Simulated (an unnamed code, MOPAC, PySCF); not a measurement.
Quantity: isomer energy relative to the lowest isomer of its set, in kcal/mol, for 18 gas-phase cases. Each level is set beside frozen-core CCSD(T)/cc-pVTZ (unnamed code) at the same geometry; that level has limits of its own, so these are differences and not errors against nature. The cases were drawn at random from main-group species without core potentials whose T1 diagnostic is under 0.02 (0.04 for open shells) and whose DFT solution showed no instability where it was tested. HF, MP2 and DFT values come from PySCF or the unnamed code, semi-empirical ones (differences of heats of formation) from MOPAC.

```csv
case,reference level,PBE-D3(BJ)/def2-TZVP
`BC(B)N` against `BNBC` (B–N–B–C torsion 180°),77.2,72.6
`O=C1CC=CC1` against `O=C1C=CCC1`,4.11,5.16
`BNC#C` against `C=CB=N`,29.0,29.9
`C/C=C\CF` (C–C–C–F torsion 179°) against `C/C=C/CF` (C–C–C–F torsion 0°),2.33,2.26
`[c]1cc[nH]c1` against `C1=C[N]C=C1`,23.9,21.1
`B=NC=C` against `C=CB=N`,9.53,7.45
`C1N=[SiH][SiH2]1` against `C1=N[SiH2][SiH2]1`,20.5,16.8
`C/[SiH]=[SiH]/N` against `C/[SiH]=[SiH]\N`,0.15,0.30
`N=C=[SiH][SiH3]` against `C1=N[SiH2][SiH2]1`,23.3,17.2
`Nc1cccs1` against `Nc1ccsc1`,1.59,1.55
`C=CCC` (C–C–C–C torsion 120°) against `C=C(C)C`,3.48,4.11
`O=C1[C@H]2O[C@@H]12` against `O=c1cc1O` (C–C–O–H torsion 0°),32.0,30.4
`C/C=C/C` against `C=C(C)C`,1.13,0.67
`NC1=CB1` against `C=CB=N`,29.9,23.3
`BC(=C)C` against `B/C=C/C`,2.57,3.66
"`[H]/N=C1/NCO1` against `[H]/N=C/NC=O` (N–C–N–C torsion 0°, C–N–C–O torsion 0°)",16.1,15.8
`BN(B)C` against `BNBC` (B–N–B–C torsion 180°),19.8,20.6
`C=N[SiH]=[SiH2]` (C–N–Si–Si torsion 168°) against `C1=N[SiH2][SiH2]1`,21.3,18.5
```

Q: How far do PBE and the other levels lie from the reference level over this set, and where does PBE do worst and best?

A: 
| level | cases | mean signed difference | mean absolute difference | largest |
|---|---|---|---|---|
| B3LYP-D3(BJ)/def2-TZVP | 7 | -0.37 | 1.45 | -3.74 |
| CAM-B3LYP-D3(BJ)/def2-TZVP | 5 | -1.19 | 1.19 | -3.32 |
| PBE-D3(BJ)/def2-TZVP | 18 | -1.47 | 1.98 | -6.54 |
| TPSSh-D3(BJ)/def2-TZVP | 5 | -2.65 | 2.65 | -6.68 |
| frozen-core MP2/cc-pVTZ | 18 | +0.06 | 0.80 | +3.09 |
| B3LYP/3-21G | 17 | 0.00 | 4.93 | -14.9 |
| B3LYP/6-311+G** | 17 | -0.18 | 1.55 | -5.95 |
| B3LYP/6-31G* | 17 | -0.92 | 1.98 | -6.10 |
| B3LYP/LANL2DZ | 4 | -6.69 | 6.69 | -12.6 |
| BP86/6-31G* | 17 | -2.03 | 2.62 | -6.84 |
| M06-2X/6-31G* | 17 | -1.29 | 2.14 | -7.92 |
| PBE/6-31G* | 17 | -2.24 | 2.76 | -8.68 |
| SVWN5/6-31G* | 17 | -2.90 | 3.52 | -13.4 |
| frozen-core MP2/6-31G* | 16 | -0.52 | 1.70 | -4.63 |
| HF/3-21G | 16 | +2.77 | 5.54 | +20.9 |
| HF/6-31G* | 16 | +1.32 | 3.46 | +13.4 |
| HF/STO-3G | 16 | +1.50 | 12.0 | +41.2 |
| HF/cc-pVTZ | 18 | +1.86 | 2.92 | +12.9 |
| AM1 | 17 | +5.33 | 8.65 | +44.9 |
| PM3 | 17 | +3.17 | 4.07 | +15.4 |
| PM6 | 17 | +0.03 | 5.24 | +11.1 |
| PM7 | 17 | +3.45 | 7.16 | +24.9 |
PBE-D3(BJ)/def2-TZVP lies farthest off for `NC1=CB1` against `C=CB=N` (-6.54 kcal/mol); `N=C=[SiH][SiH3]` against `C1=N[SiH2][SiH2]1` (-6.11 kcal/mol); `BC(B)N` against `BNBC` (B–N–B–C torsion 180°) (-4.59 kcal/mol). It lies closest for `Nc1cccs1` against `Nc1ccsc1` (-0.04 kcal/mol); `C/C=C\CF` (C–C–C–F torsion 179°) against `C/C=C/CF` (C–C–C–F torsion 0°) (-0.07 kcal/mol); `C/[SiH]=[SiH]/N` against `C/[SiH]=[SiH]\N` (+0.16 kcal/mol).
